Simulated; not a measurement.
Consider the formal loss of a carbene: `CC/C(F)=C\F` → `C/C(F)=C\F` + `[CH2]` (triplet).

Isolated molecules relaxed with PBE0-D4/def2-TZVP; ΔE leaves out vibrations. CCSD(T)/CBS is the MP2 limit (def2-TZVPP, def2-QZVPP) plus CCSD(T) − MP2 in def2-TZVPP, frozen cores. This one scheme is used for every species. Double bonds are as drawn, so ΔE can hold a change between cis and trans. Functionals use def2-TZVPP. B3LYP here is the variant with VWN-RPA as its local correlation; programs differ in this. HSE06 is defined as in plane-wave codes. Triplets are unrestricted, without spin–orbit coupling. Each species was taken in one conformer, which may not be the lowest.

`CC/C(F)=C\F`:

```xyz
12

C     0.688   -1.420   -0.402
C    -0.473   -0.577    0.116
C    -0.338    0.856   -0.228
F    -0.342    1.117   -1.549
C    -0.208    1.890    0.587
F    -0.190    1.723    1.916
H     0.533   -2.473   -0.160
H     1.631   -1.102    0.047
H     0.782   -1.333   -1.486
H    -1.415   -0.942   -0.308
H    -0.556   -0.658    1.201
H    -0.112    2.918    0.264
```

`C/C(F)=C\F`:

Cartesian coordinates in Å:
```
C -0.331 -0.948 0.555
C 0.473 0.047 -0.180
F 1.741 -0.332 -0.426
C 0.104 1.240 -0.617
F -1.140 1.693 -0.414
H -1.340 -0.574 0.716
H 0.127 -1.165 1.524
H -0.383 -1.885 -0.007
H 0.749 1.923 -1.153
```

`[CH2]` (triplet):

Cartesian coordinates in Å:
```
C -0.151 0.061 0.223
H 0.894 -0.073 0.454
H -0.744 0.012 -0.677
```

**Question.** Is it downhill or uphill in electronic energy at CCSD(T)/CBS, and by how much? (Best estimate.)

**Answer.** Computed: Uphill: ΔE = +434.7 kJ/mol.

**Question.** What do these levels give: B3LYP-D4, CAM-B3LYP-D4, B2PLYP, r2SCAN, B3LYP, HSE06, BHLYP, HF/def2-TZVPP, CCSD(T)/def2-TZVPP, HF/def2-QZVPP, SCS-MP2/def2-QZVPP, HF/CBS(def2)? (Best estimate.)

**Answer.** Computed: B3LYP-D4 425.4, CAM-B3LYP-D4 430.7, B2PLYP 423.9, r2SCAN 408.4, B3LYP 415.6, HSE06 426.0, BHLYP 407.8, HF/def2-TZVPP 287.6, CCSD(T)/def2-TZVPP 424.1, HF/def2-QZVPP 287.5, SCS-MP2/def2-QZVPP 445.0, HF/CBS(def2) 287.5 kJ/mol.

Largest T1 diagnostic among the species: 0.012.

From r2SCAN to r2SCAN0 (25 % exact exchange), in def2-TZVPP and without D4, ΔE moves by −3.5 kJ/mol. The D4 term adds +9.8 kJ/mol with B3LYP and +5.4 kJ/mol with PBE0; it sums over pairs of atoms, weighted by their polarisabilities, and B3LYP, whose exchange is more repulsive, gets the larger term.

Wall times of runs on species here (3 to 12 atoms): PBE0-D4/def2-TZVPP single point (3 runs), 0.5 to 3 s each on 2 to 4 threads; CAM-B3LYP-D4/def2-TZVPP single point (3 runs), 0.51 to 2.8 s each on 2 to 4 threads; CCSD(T)/def2-QZVPP single point, 5.5 s on 2 threads; PBE0-D4/def2-TZVP relaxation (3 runs), 2.4 to 39 s each on 2 to 4 threads; CCSD(T)/def2-TZVPP single point (3 runs), 1 s to 5.2 min each on 2 to 4 threads; PBE0-D4/def2-TZVP vibrational analysis (3 runs), 1.9 s to 2.5 min each on 2 to 4 threads. They ran on AMD EPYC 7R13 or Arm Neoverse V1 (where recorded). Some hosts were shared, and the program was a development build.
